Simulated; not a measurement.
fcc Ni was calculated with PBE (PAW).

A relaxed, unreconstructed slab of the (211) face has 24 atoms, two equal faces of 15.177 Å² each and an energy of -140149.0817 eV. A bulk cell of 6 atoms with the same orientation and in-plane k mesh has -35038.3396 eV. Energies are extrapolated to zero smearing.

Numerical settings: plane-wave cutoff 500 eV, 10×22×1 k mesh (along the axes of the cell as run), Fermi–Dirac smearing 0.1 eV, spin-polarised with parallel moments, scalar-relativistic PAW data made under PBE.

Worked out: γ = (E_slab − N E_bulk per atom)/2A = [-140149.0817 − 24 × (-35038.3396/6)]/(2 × 15.177) = 0.1409 eV/Å². With 16.022 J/m² per eV/Å² this is 2.26 J/m², or 2.14 eV per surface cell and face.

Note: a magnet's gap depends somewhat on the PAW data.
